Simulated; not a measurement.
## Which is lower?

The two ends of one reaction step of C3H5NO, singlet (PBE0-D4/def2-TZVP).

A:

H1  (-1.275, -1.655, 1.694)
O2  (-0.811, -0.807, 1.687)
C3  (-0.372, -0.632, 0.427)
C4  (0.365, 0.640, 0.301)
C5  (0.674, 1.209, -0.856)
N6  (-0.615, -1.513, -0.447)
H7  (0.635, 1.113, 1.239)
H8  (1.217, 2.145, -0.892)
H9  (0.390, 0.771, -1.807)
H10  (-0.209, -1.272, -1.345)
(Å)

B:

| atom | x (Å) | y (Å) | z (Å) |
| --- | --- | --- | --- |
| H1 | -1.1849 | -2.1712 | 0.1957 |
| O2 | -0.9014 | -0.4414 | 1.9430 |
| C3 | -0.4221 | -0.4055 | 0.8279 |
| C4 | 0.4389 | 0.7317 | 0.4054 |
| C5 | 0.6010 | 1.1527 | -0.8420 |
| N6 | -0.6627 | -1.3660 | -0.1043 |
| H7 | 0.8882 | 1.2608 | 1.2386 |
| H8 | 1.2079 | 2.0217 | -1.0672 |
| H9 | 0.1125 | 0.6715 | -1.6830 |
| H10 | -0.0775 | -1.4543 | -0.9144 |

Computed with an electronic-structure code (basis: def2-TZVPP); correlated methods freeze the cores. B3LYP uses VWN-RPA correlation.

(1) Which structure is lower at CCSD(T), and by how much? (To be estimated.)

No T1 diagnostic of these runs exceeds 0.015. The restricted Hartree–Fock reference is unstable towards an unrestricted one at one or more of these structures.

Results:

(1) Computed: B, by 0.453 eV (electronic energy, against the other). By their contacts, A is C₃H₅NO (C=CC(=N)O) and B is C₃H₅NO (C=CC(N)=O).

All methods give the same order:

| method | E(B) − E(A) (eV) |
| --- | --- |
| SPW92 | -0.513 |
| PBE-D4 | -0.525 |
| BLYP-D4 | -0.528 |
| r2SCAN-D4 | -0.530 |
| B97M-V | -0.510 |
| PBE0-D4 | -0.530 |
| B3LYP-D4 | -0.533 |
| r2SCAN0-D4 | -0.531 |
| BHLYP-D4 | -0.543 |
| CAM-B3LYP-D4 | -0.536 |
| wB97X-V | -0.532 |
| wB97M-V | -0.498 |
| B2PLYP | -0.521 |
| PBE-QIDH | -0.523 |
| RPA on PBE | -0.448 |
| HF | -0.565 |
| MP2 | -0.486 |
| CCSD | -0.464 |
| CCSD(T) | -0.453 |

For scale, one of the runs: CCSD(T)/def2-TZVPP, 225 basis functions, launched by `dft run in.yaml --threads 4 --pin off --events-out ev --progress --plain --max-ram 9574MiB`. The run took 91 s on 4 CPU threads of an Arm Neoverse V2 (shared host), with 3.9 GiB of host memory at its peak.
